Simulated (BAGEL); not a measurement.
# C2H3NO2 (SMILES OC1(O)C=N1): HF/6-31G(d) (density fitting with qzvpp-jkfit, spherical functions)

Aim: the energy change on altering one bond length of C2H3NO2 at HF/6-31G* (density fitting with qzvpp-jkfit, spherical functions), from 2 runs. 

The results are computed with BAGEL 1.2.2.

2 further runs of the same task are left out: 1 that didn't finish, 1 set aside as unsound or not needed. Runs told in other sessions of the task aren't counted.

## (1) The system as given

C2H3NO2: 8 atoms, total charge 0, spin state singlet. As SMILES, `OC1(O)C=N1`. Geometry: relaxed at PBE0-D4/def2-TZVP. This is one conformer, not always the lowest.

Bond lengths: O1–C2 1.362 Å, C2–O3 1.382 Å, C2–C4 1.419 Å, C2–N5 1.474 Å, C4–N5 1.269 Å, O1–H6 0.964 Å, O3–H7 0.962 Å, C4–H8 1.086 Å. Some angles: O1–C2–O3 110.1°, O1–C2–C4 120.6°, O1–C2–N5 119.8°, O3–C2–C4 124.8°, O3–C2–N5 118.0°, C4–C2–N5 52.0°, C2–C4–N5 66.3°, C2–N5–C4 61.8°, C2–O1–H6 107.4°, C2–O3–H7 108.2°.

## (2) A single-point energy at HF/6-31G(d) (density fitting with qzvpp-jkfit, spherical functions)

job.json reads:

```json
{ "bagel" : [

{
  "title" : "molecule",
  "basis" : "6-31gs.json",
  "df_basis" : "qzvpp-jkfit",
  "angstrom" : "true",
  "geometry" : [
    { "atom" : "O", "xyz" : [   -0.781800,    1.301000,    0.165100 ] },
    { "atom" : "C", "xyz" : [   -0.024100,    0.179500,    0.013900 ] },
    { "atom" : "O", "xyz" : [    1.314700,    0.516400,   -0.043500 ] },
    { "atom" : "C", "xyz" : [   -0.523000,   -1.088900,    0.408200 ] },
    { "atom" : "N", "xyz" : [   -0.500500,   -0.917000,   -0.848500 ] },
    { "atom" : "H", "xyz" : [   -0.359400,    2.004800,   -0.340400 ] },
    { "atom" : "H", "xyz" : [    1.780800,   -0.181800,   -0.513100 ] },
    { "atom" : "H", "xyz" : [   -0.814700,   -1.871000,    1.102400 ] }
  ]
},
{ "title" : "hf" },
{ "title" : "print", "file" : "orbitals.molden", "orbitals" : "true" }

]}
```

The basis set 6-31G* is read from a file made from the Basis Set Exchange's data (not shown).

Run with:

```sh
$ BAGEL_NUM_THREADS=1 BAGEL job.json > job.out
```

Standard output:

```text
* using 1 threads per process

  ===============================================================
  ===============================================================

  *** Geometry ***

  { "atom" : "O", "xyz" : [     -1.477388,      2.458534,      0.311994 ] },
  { "atom" : "C", "xyz" : [     -0.045542,      0.339206,      0.026267 ] },
  { "atom" : "O", "xyz" : [      2.484423,      0.975855,     -0.082203 ] },
  { "atom" : "C", "xyz" : [     -0.988327,     -2.057723,      0.771386 ] },
  { "atom" : "N", "xyz" : [     -0.945808,     -1.732879,     -1.603433 ] },
  { "atom" : "H", "xyz" : [     -0.679168,      3.788523,     -0.643263 ] },
  { "atom" : "H", "xyz" : [      3.365224,     -0.343552,     -0.969618 ] },
  { "atom" : "H", "xyz" : [     -1.539560,     -3.535678,      2.083234 ] },

  Number of auxiliary basis functions:      435

  Since a DF basis is specified, we compute 2- and 3-index integrals:
    o Being stored without compression. Storage requirement is 0.020 GB

  Number of basis functions:       76
  Number of electrons      :       38

    * METHOD: MOLECULE                             0.18

  *** RHF ***

  === Nuclear Repulsion ===
   172.3014996828

      * DIIS with orbital gradients will be used.

  === RHF iteration (6-31gs.json) ===
      0       -281.29161294          0.02468057           0.03
      1       -281.47292514          0.01526336           0.03
      2       -281.55687833          0.00211716           0.03
      3       -281.55892689          0.00096378           0.03
      4       -281.55930622          0.00020168           0.03
      5       -281.55933907          0.00010077           0.03
      6       -281.55934861          0.00004507           0.03
      7       -281.55935166          0.00001281           0.03
      8       -281.55935184          0.00000620           0.03
      9       -281.55935187          0.00000297           0.03
     10       -281.55935187          0.00000104           0.03
     11       -281.55935187          0.00000035           0.03
     12       -281.55935187          0.00000013           0.03
     13       -281.55935187          0.00000004           0.03
     14       -281.55935187          0.00000002           0.03
     15       -281.55935187          0.00000001           0.03
     16       -281.55935187          0.00000000           0.03
    * SCF iteration converged.

    * Permanent dipole moment:
           (   -0.468889,     0.396972,    -0.234114) a.u.

    * METHOD: HF                                   0.66

    * METHOD: PRINT                                0.01

  ===============================================================
```

Wall time 1.2 s (1 thread of Intel Xeon 6975P-C (Granite Rapids), shared host); peak memory 0.092 GiB.

## (3) The distorted shape at the same level

input.json reads:

```json
{ "bagel": [

{
  "title": "molecule",
  "basis": "6-31gs.json",
  "df_basis": "qzvpp-jkfit",
  "angstrom": "true",
  "geometry": [
    { "atom": "O", "xyz": [      -2.388351,       0.896722,       0.233980 ] },
    { "atom": "C", "xyz": [      -1.630651,      -0.224778,       0.082780 ] },
    { "atom": "O", "xyz": [       1.314700,       0.516400,      -0.043500 ] },
    { "atom": "C", "xyz": [      -2.129551,      -1.493178,       0.477080 ] },
    { "atom": "N", "xyz": [      -2.107051,      -1.321278,      -0.779620 ] },
    { "atom": "H", "xyz": [      -1.965951,       1.600522,      -0.271520 ] },
    { "atom": "H", "xyz": [       1.780800,      -0.181800,      -0.513100 ] },
    { "atom": "H", "xyz": [      -2.421251,      -2.275278,       1.171280 ] }
  ]
},

{ "title": "hf" },

{ "title": "print", "file": "orbitals.molden", "orbitals": "true" }

]}
```

The basis set 6-31G* is read from a file made from the Basis Set Exchange's data (not shown).

Run with:

```sh
$ BAGEL_NUM_THREADS=1 BAGEL input.json > input.out
```

Standard output:

```text
* using 1 threads per process

  ===============================================================
  ===============================================================

  *** Geometry ***

  { "atom" : "O", "xyz" : [     -4.513329,      1.694559,      0.442158 ] },
  { "atom" : "C", "xyz" : [     -3.081484,     -0.424769,      0.156432 ] },
  { "atom" : "O", "xyz" : [      2.484423,      0.975855,     -0.082203 ] },
  { "atom" : "C", "xyz" : [     -4.024268,     -2.821697,      0.901551 ] },
  { "atom" : "N", "xyz" : [     -3.981749,     -2.496854,     -1.473268 ] },
  { "atom" : "H", "xyz" : [     -3.715109,      3.024548,     -0.513098 ] },
  { "atom" : "H", "xyz" : [      3.365224,     -0.343552,     -0.969618 ] },
  { "atom" : "H", "xyz" : [     -4.575501,     -4.299652,      2.213398 ] },

  Number of auxiliary basis functions:      435

  Since a DF basis is specified, we compute 2- and 3-index integrals:
    o Being stored without compression. Storage requirement is 0.020 GB

  Number of basis functions:       76
  Number of electrons      :       38

    * METHOD: MOLECULE                             0.15

  *** RHF ***

  === Nuclear Repulsion ===
   144.4121182238

      * DIIS with orbital gradients will be used.

  === RHF iteration (6-31gs.json) ===
      0       -280.81737400          0.03008048           0.04
      1       -279.54543766          0.05289518           0.05
      2       -281.19679431          0.01125636           0.04
      3       -281.27790473          0.00313956           0.03
      4       -281.28730715          0.00177603           0.03
      5       -281.28927742          0.00159220           0.03
      6       -281.29065981          0.00091594           0.03
      7       -281.29158194          0.00020083           0.03
      8       -281.29167520          0.00013240           0.03
      9       -281.29174174          0.00009414           0.03
     10       -281.29178973          0.00006776           0.03
     11       -281.29182307          0.00004210           0.04
     12       -281.29183755          0.00002552           0.04
     13       -281.29184191          0.00001523           0.03
     14       -281.29184309          0.00001002           0.03
     15       -281.29184340          0.00000610           0.03
     16       -281.29184350          0.00000470           0.03
     17       -281.29184352          0.00000191           0.03
     18       -281.29184352          0.00000118           0.03
     19       -281.29184352          0.00000095           0.03
     20       -281.29184352          0.00000060           0.04
     21       -281.29184352          0.00000046           0.03
     22       -281.29184352          0.00000037           0.04
     23       -281.29184353          0.00000026           0.03
     24       -281.29184353          0.00000016           0.03
     25       -281.29184353          0.00000009           0.03
     26       -281.29184353          0.00000006           0.03
     27       -281.29184353          0.00000002           0.03
     28       -281.29184353          0.00000001           0.03
     29       -281.29184353          0.00000001           0.03
    * SCF iteration converged.

    * Permanent dipole moment:
           (    2.020218,     1.152981,    -0.284673) a.u.

    * METHOD: HF                                   1.15

    * METHOD: PRINT                                0.01

  ===============================================================
```

Wall time 1.8 s (1 thread of Intel Xeon 6975P-C (Granite Rapids), shared host); peak memory 0.094 GiB.

## (4) Summary of results

Level: HF/6-31G* (density fitting with qzvpp-jkfit, spherical functions).

| quantity | value |
| --- | --- |
| first shape: total energy | -281.55935 Eh |
| first shape: dipole moment | 1.67 D |
| first shape: HOMO energy | -10.51 eV |
| first shape: LUMO energy | 3.93 eV |
| first shape: HOMO–LUMO gap | 14.44 eV |
| distorted shape: total energy | -281.29184 Eh |
| distorted shape: dipole moment | 5.96 D |
| distorted shape: HOMO energy | -7.99 eV |
| distorted shape: LUMO energy | -1.02 eV |
| distorted shape: HOMO–LUMO gap | 6.97 eV |
| energy change with the C2–O3 bond stretched from 1.382 to 3.040 Å | 7.279 eV |

In words: One bond (distorted shape) is far stretched, which a spin-restricted single reference describes badly; a broken-symmetry solution may lie lower. With the C2–O3 bond stretched from 1.382 to 3.040 Å the energy rises by 7.28 eV (702 kJ/mol). The first shape isn't relaxed at this level, so the change isn't measured from a minimum. A restricted reference can't describe the breaking bond well at this length.
